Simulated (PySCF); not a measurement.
Metal–ligand bonds in Zn(OCH3)1–Y. All species are isolated molecules in the gas phase. One relaxed conformer stands for each flexible species; it need not be the lowest. Multiplicities are imposed; where one is given, others were not computed. Strings in code marks are SMILES.

Quantity: electronic energy of homolysis of the metal–ligand bond (relaxed doublet parts, no counterpoise, zero-point or spin–orbit term), in kJ/mol.

A: SH: [Zn(OCH3)(SH)]
B: F: [Zn(OCH3)(F)]
C: OH: [Zn(OCH3)(OH)]
D: CH3: [Zn(OCH3)(CH3)]
E: NH2: [Zn(OCH3)(NH2)]
F: Cl: [Zn(OCH3)(Cl)]

### Question
Put the candidates in order of electronic energy of homolysis of the metal–ligand bond (relaxed doublet parts, no counterpoise, zero-point or spin–orbit term), lowest first, for B3LYP-D3(BJ)/def2-TZVP // BP86-D3(BJ)/def2-SVP (PySCF).

### Answer
D (300.7 kJ/mol), E (332.3 kJ/mol), A (335.9 kJ/mol), C (391.5 kJ/mol), F (414.6 kJ/mol), B (491.8 kJ/mol)
